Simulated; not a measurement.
Related cells compared by their volume per atom.

Cell A: AlOF (P1), 9 atoms in the cell; this is a structure built by hand that this text hasn't matched to a measured one, k-point mesh 8×8×6 on the run's own vectors.
```yaml
crystal:
  lattice:
    - [5.20397, 0.01165, -0.04821]
    - [2.60818, 4.82961, 0.03609]
    - [-0.04956, 0.08205, 5.75459]
  atoms:
    - { symbol: Al, position: [0.01716, 0.47019, 0.20951] }
    - { symbol: Al, position: [0.46097, 0.51974, 0.80811] }
    - { symbol: Al, position: [0.54071, 0.99863, 0.47755] }
    - { symbol: O, position: [0.28577, 0.14044, 0.25210] }
    - { symbol: F, position: [0.15545, 0.61339, 0.98338] }
    - { symbol: O, position: [0.56761, 0.24107, 0.64773] }
    - { symbol: F, position: [0.73055, 0.47342, 0.02138] }
    - { symbol: F, position: [0.38185, 0.83780, 0.68278] }
    - { symbol: O, position: [0.85992, 0.70533, 0.41745] }
```

Cell B: AlOF (Amm2), 12 atoms in the cell; this is a cell whose start was taken from, or built on, an entry of a structure database, and that this text hasn't matched to a measured one, k-point mesh 8×8×6 on the run's own vectors.
```yaml
crystal:
  lattice:
    - [0.00000, 3.08548, 3.15115]
    - [0.00000, -3.08548, 3.15115]
    - [5.90519, 0.00000, 0.00000]
  atoms:
    - { symbol: Al, position: [0.48047, 0.48047, 0.00000] }
    - { symbol: Al, position: [0.01733, 0.01733, 0.72480] }
    - { symbol: F, position: [0.70687, 0.70687, 0.77929] }
    - { symbol: O, position: [0.30388, 0.30388, 0.76272] }
    - { symbol: F, position: [0.81052, 0.19605, 0.00000] }
    - { symbol: F, position: [0.19605, 0.81052, 0.00000] }
    - { symbol: Al, position: [0.45280, 0.45280, 0.50000] }
    - { symbol: Al, position: [0.01733, 0.01733, 0.27520] }
    - { symbol: F, position: [0.70687, 0.70687, 0.22071] }
    - { symbol: O, position: [0.30388, 0.30388, 0.23728] }
    - { symbol: O, position: [0.79751, 0.20648, 0.50000] }
    - { symbol: O, position: [0.20648, 0.79751, 0.50000] }
```

Computed with an electronic-structure code (plane waves, PAW), its PAW set soft_1. Each column's cells are at rest at that level. The structures are the rest points that the relaxations reached, not proven lowest. The meshes named are those of the closing points. The cells printed are the PBE ones, and the r2SCAN relaxations started from them. B only contracted slightly, but A sheared and its atoms rearranged (its third lattice vector became [-0.58, 0.06, 5.35] Å), so A's two values belong to different structures and their gap is not the usual shift between these functionals.

Values (Å³):

```csv
system,PBE,r2SCAN (own geometry)
A,16.05,13.29
B,9.57,9.22
```

With PBE the value of A exceeds that of B by 6.48 Å³. With r2SCAN (own geometry) the value of A exceeds that of B by 4.07 Å³.

The program is a code for electronic structure.
